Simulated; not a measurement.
Smallest direct gap on the k points sampled of LaOBiS2 (P4/nmm, No. 129; cell taken from a computed entry) at several levels of theory

No measured value is used here.

```json
[
 {"level (code)": "LDA", "value (eV)": "0.81"},
 {"level (code)": "PBEsol", "value (eV)": "0.83"},
 {"level (code)": "r²SCAN", "value (eV)": "[?]"},
 {"level (code)": "HSE06+SOC", "value (eV)": "0.63"},
 {"level (code)": "PBE0", "value (eV)": "1.78"}
]
```

Problem. What belongs in the gaps?

Solution. 
- r²SCAN, value (eV): 1.10

Computed values are for a static lattice. Spin–orbit coupling is included only where a level's name says +SOC; with heavier elements it mostly lowers gaps and can invert bands.  Values are at the PBEsol cell. Cutoffs and k points differ between the levels: LDA, PBEsol and r²SCAN were run on an 8×8×4 mesh, the hybrids on 6×6×2. The hybrids' gaps listed are from k points beyond that mesh, which alone gives 0.82 eV (HSE06+SOC) and 1.88 eV (PBE0), so small differences between levels may come from the sampling. The program's density-functional and Hartree–Fock values are scalar-relativistic unless marked +SOC, with PAW data made under PBE.
